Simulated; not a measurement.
A barrier at the coupled-cluster level

Start structure (CH$_{6}$BN, singlet), relaxed at PBE0-D4/def2-TZVP:

B1  (-0.476, 0.066, -0.336)
C2  (0.299, 0.790, 0.819)
N3  (-0.042, -1.144, -0.869)
H4  (0.784, -1.621, -0.549)
H5  (-1.479, 0.539, -0.802)
H6  (1.195, 0.263, 1.159)
H7  (0.598, 1.796, 0.505)
H8  (-0.356, 0.937, 1.684)
H9  (-0.524, -1.624, -1.609)
(Å)

The step: CH₆BN ([CH3][BH][NH2]) → BNH₂ ([BH][NH]) + CH₄; bonds formed: C2–H4; bonds broken: B1–C2, N3–H4. Program: an electronic-structure code. Basis: def2-TZVPP and def2-QZVPP. Cores are frozen in the correlated methods. Extrapolation: Hartree–Fock as exp(−7.88 √X), correlation as X^−2.97. Energies below are by CCSD(T) at an estimated basis limit (MP2 extrapolated from triple and quadruple zeta, plus CCSD(T) − MP2 in triple zeta).

What are the electronic barrier and the energy of the step, from the start structure to the end structure? (An estimate is asked for; the value comes from the calculation.)

By the calculation: Barrier 340.9 kJ/mol; step energy 132.8 kJ/mol (uphill); reverse barrier, their difference, 208.2 kJ/mol. Barrier and step energy count from the start structure, the reverse barrier from the end structure.

The saddle point: One imaginary mode of 1364i cm⁻¹.
```csv
pair,start (Å),saddle (Å),end (Å)
C2–H4,2.81,1.30,1.09
B1–C2,1.57,1.81,3.66
N3–H4,1.01,1.41,3.26
```

Zero-point energy (harmonic, PBE0-D4): ZPE is 201.4 kJ/mol at the start and 180.4 kJ/mol at the saddle, so the barrier goes from 340.9 to 319.9 kJ/mol.

First-order rate constant out of the start structure at 298 K by transition-state theory, with harmonic vibrational free energies alone and no tunnelling: ΔA‡ = 319.8 kJ/mol, so k = (kB T/h) exp(−ΔA‡/kB T) ≈ 10^-43 s⁻¹ (an order of magnitude at best: rotation, the number of equivalent paths and anharmonicity are left out).

No T1 diagnostic of these runs exceeds 0.015.

Labels in which every atom is bracketed show which atoms are joined, not bond orders.

For scale, one of the runs: CCSD(T)/def2-TZVPP, 177 basis functions, launched by `dft run in.yaml --threads 2 --pin off --events-out ev --progress --plain --max-ram 4352MiB`. Time: 16 s of wall clock on 2 CPU threads of an Intel Xeon Platinum 8488C; the host was shared. Peak host memory: 1.7 GiB.
